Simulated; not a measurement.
System: sum formula Si2N2H7 (charge 0, doublet). It need not be the lowest isomer of its formula. SMILES: N[SiH2]N[SiH2]
Coordinates optimised at B3LYP-D3(BJ)/def2-TZVP:
```
N
H 1 1.0128
Si 1 1.7319 2 114.92
N 3 1.7151 1 110.50 2 -47.12
H 4 1.0069 3 120.71 1 143.12
H 4 1.0075 5 111.92 3 -155.72
Si 1 1.7336 2 115.26 3 -173.88
H 3 1.4823 4 104.30 5 21.40
H 3 1.4825 8 109.49 4 124.68
H 7 1.4877 1 108.10 2 -159.71
H 7 1.4924 10 110.21 1 -118.87
```
Charge 0, spin multiplicity 2.


Quantity: enthalpy of formation at 298 K (from the atomisation energy, B3LYP-D3(BJ)/def2-TZVP harmonic zero-point and thermal terms from the program, and the atoms' enthalpies of formation in the G2/97 table, which holds older values for B and Si; no spin-orbit terms, and no core term in the frozen-core levels), in kcal/mol. Correlated levels leave the core frozen unless marked. UHF or UKS for open shells. Spin-orbit coupling is left out. Non-relativistic. The coupled-cluster limit lacks core correlation, which all-electron functionals hold. CBS(X,Y): correlation extrapolated as X^-3; Hartree-Fock from the larger set. [CCSD(T)-MP2]/basis is that difference in the basis named.

```tsv
level	program	enthalpy of formation at 298 K (kcal/mol)	minus last row
HF/aug-cc-pV(Q+d)Z	unnamed code	239.4	243.9
PBE0/def2-SVP	unnamed code	19.6	24.1
PBE0/def2-TZVP	unnamed code	10.6	15.1
r2SCANh-D4/def2-TZVPD	unnamed code + dftd4	5.1	9.6
r2SCAN0/def2-TZVPD	unnamed code	13.0	17.5
CAM-B3LYP-D3(BJ)/def2-TZVPD	unnamed code + dftd3	-10.8	-6.3
LC-wPBE-D3(BJ)/def2-TZVPD	unnamed code + dftd3	-1.0	3.5
LC-wPBE/def2-TZVPD	unnamed code	4.7	9.2
wB97X-V/def2-TZVPD	unnamed code	-9.7	-5.2
B2GP-PLYP-D4/def2-TZVPD	unnamed code + dftd4	10.1	14.6
RPA@PBE/cc-pV(T+d)Z	unnamed code	48.2	52.7
SCS-MP2/6-31G	unnamed code	198.3	202.8
CCSD/aug-cc-pV(T+d)Z	unnamed code	29.1	33.6
CCSD/CBS(cc-pV(T+d)Z,cc-pV(Q+d)Z)	unnamed code	7.6	12.1
CCSD(T)/cc-pV(D+d)Z	unnamed code	87.4	91.9
CCSD(T)/cc-pV(T+d)Z	unnamed code	25.4	29.9
CCSD(T)/cc-pwCVTZ	unnamed code	23.1	27.6
RI-MP2/CBS(aug-cc-pV(T+d)Z,aug-cc-pV(Q+d)Z)+[CCSD(T)-MP2]/aug-cc-pV(D+d)Z	unnamed code	-3.3	1.2
RI-MP2/CBS(cc-pV(T+d)Z,cc-pV(Q+d)Z)+[CCSD(T)-MP2]/cc-pV(D+d)Z	unnamed code	-3.8	0.7
RI-MP2/CBS(cc-pV(T+d)Z,cc-pV(Q+d)Z)+[CCSD(T)-MP2]/cc-pV(T+d)Z	unnamed code	-4.4	0.1
CCSD(T)/CBS(cc-pV(T+d)Z,cc-pV(Q+d)Z)	unnamed code	-4.5	0.0
```
